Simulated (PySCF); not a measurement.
A mixed set of molecules. Theory: PySCF 2.14.0, density-fitted response routines, TDDFT CAM-B3LYP/def2-SVPD, vertical, gas phase, core orbitals frozen in the response. Geometries: GFN2-xTB; one conformer of each isolated species. Triplets are in the Tamm–Dancoff approximation. 'Strongest' means the level of largest summed f among the lowest 8 singlets; it needn't be the same kind of state in each. Ions are computed without counter-ions or solvent.

Task: Rank by computed lowest singlet excitation energy, highest first.
A. `FC(F)F`
B. `CC[SiH2]O[SiH3]`
C. `NC(=O)/C=C/CCl`
D. `C=N/C(=C\Cl)OC`
E. `O=C1CO[C@H](CO)[SiH2]1`
F. `C#CCCC(C)C`
G. `N[PH2+]n1cccc1`
H. `C/C=P/CP(C)C`

Result: A (10.99 eV), B (7.16 eV), F (6.67 eV), G (5.20 eV), C (4.77 eV), H (4.63 eV), D (3.86 eV), E (3.20 eV).

```
                SMILES  S1 (eV)  gap (eV)  HOMO (eV)  first f ≥ 0.01 (nm)  f (S1)  strongest (eV)    S1 mainly
                FC(F)F    10.99     14.39     -13.08                  113   0.023           12.49    H→L (96%)
       CC[SiH2]O[SiH3]     7.16     10.32      -9.41                  160   0.002            8.49    H→L (84%)
            C#CCCC(C)C     6.67     10.37      -9.06                  164   0.000            7.60  H→L+4 (24%)
        N[PH2+]n1cccc1     5.20      7.97     -12.13                  238   0.011            6.38    H→L (96%)
        NC(=O)/C=C/CCl     4.77      8.72      -9.18                  203   0.000            6.31    H→L (88%)
          C/C=P/CP(C)C     4.63      7.60      -7.83                  252   0.007            5.18  H-2→L (60%)
        C=N/C(=C\Cl)OC     3.86      7.02      -7.41                  321   0.071            7.03    H→L (85%)
O=C1CO[C@H](CO)[SiH2]1     3.20      7.70      -8.23                  205   0.001            6.93    H→L (92%)
```

H and L stand for HOMO and LUMO.

Mean S1 by what the SMILES shows (count): single bonds only 9.08 eV (2); a double or triple bond but no aromatic ring 4.63 eV (5).

- `FC(F)F`: Löwdin shares by element: HOMO fluorine 62%, carbon 20% (atoms not listed hold the other 18%); LUMO carbon 51%, hydrogen 22%, fluorine 18% or more.
- `CC[SiH2]O[SiH3]`: Löwdin shares by element: HOMO carbon 33%, oxygen 21%, silicon 16% or more (atoms not listed hold the other 30%); LUMO silicon 48%, oxygen 10%, hydrogen 8% or more (atoms not listed hold the other 35%).
- `C#CCCC(C)C`: Löwdin shares by element: HOMO carbon 83% or more (atoms not listed hold the other 17%); LUMO carbon 38% or more (atoms not listed hold the other 62%).
- `N[PH2+]n1cccc1`: Löwdin shares by element: HOMO carbon 84% (atoms not listed hold the other 16%); LUMO phosphorus 32%, hydrogen 21% or more, nitrogen 13% or more (atoms not listed hold the other 34%).
- `NC(=O)/C=C/CCl`: Löwdin shares by element: HOMO oxygen 69%, carbon 19% or more, nitrogen 6%; LUMO carbon 58% or more, chlorine 12% (atoms not listed hold the other 30%).
- `C/C=P/CP(C)C`: Löwdin shares by element: HOMO phosphorus 58%, carbon 18% or more (atoms not listed hold the other 24%); LUMO carbon 43% or more, phosphorus 40% or more (atoms not listed hold the other 17%).
- `C=N/C(=C\Cl)OC`: Löwdin shares by element: HOMO carbon 45% or more, chlorine 20%, oxygen 15% (atoms not listed hold the other 20%); LUMO carbon 53% or more, nitrogen 25% (atoms not listed hold the other 22%).
- `O=C1CO[C@H](CO)[SiH2]1`: Löwdin shares by element: HOMO oxygen 48% or more, carbon 14% or more, silicon 13% (atoms not listed hold the other 25%); LUMO carbon 44% or more, oxygen 29% or more, silicon 12%.

Run times: 8 timed runs behind this (TDDFT CAM-B3LYP/def2-SVPD; inputs of 5 to 19 atoms) took 4 s to 2.5 min of wall time each (median 58 s), on one thread of AMD EPYC or Arm Neoverse V2 (where recorded). Some hosts were shared with other jobs, which can slow a run.
